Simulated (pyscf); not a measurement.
Thermochemistry of product channels of Cl–HfH(Cl)–Cl + H atom (H•) on the doublet surface, in kcal/mol, from ωB97M-D3(BJ)/def2-TZVP energies (ideal gas, 1 atm, RRHO with modes under 100 cm⁻¹ raised to 100, one conformer, R ln 2 for rigid chiral ones). Single points on ωB97X-D3(BJ)/def2-SVP structures (PySCF, gas phase).

| products | ΔE | ΔH(298 K) | ΔG(298 K) | ΔG(1200 K) |
|---|---|---|---|---|
| hydrogen chloride (HCl) + Cl–HfH [singlet] + Cl atom (Cl•) | +141.5 | +143.4 | +132.3 | ___ |
| hydrogen chloride (HCl) + [Cl–HfH–Cl]• | +17.6 | +19.9 | +16.6 | +8.8 |
| [Cl–Hf(Cl)–Cl]• + hydrogen (H₂) | ___ | -28.0 | -28.8 | -30.1 |
| Cl atom (Cl•) + Cl–Hf–Cl [singlet] + hydrogen (H₂) | ___ | +89.4 | +80.5 | +55.4 |

Question: Fill in the missing entries.

Answer: 
- hydrogen chloride (HCl) + Cl–HfH [singlet] + Cl atom (Cl•), ΔG(1200 K): +101.5
- [Cl–Hf(Cl)–Cl]• + hydrogen (H₂), ΔE: -30.5
- Cl atom (Cl•) + Cl–Hf–Cl [singlet] + hydrogen (H₂), ΔE: +87.4

These are energies of the channels, which say nothing of barriers. 2 of the closed-shell references are unstable towards spin polarisation; treat their single-reference values with care. Left out: orbital degeneracy and the spin-orbit lowering of Cl. Open-shell species with a d-block atom are single-reference here; other states, and whether the spin sits on metal or ligand, were not checked. Elements past Kr carry the def2 core potentials, without spin-orbit coupling.
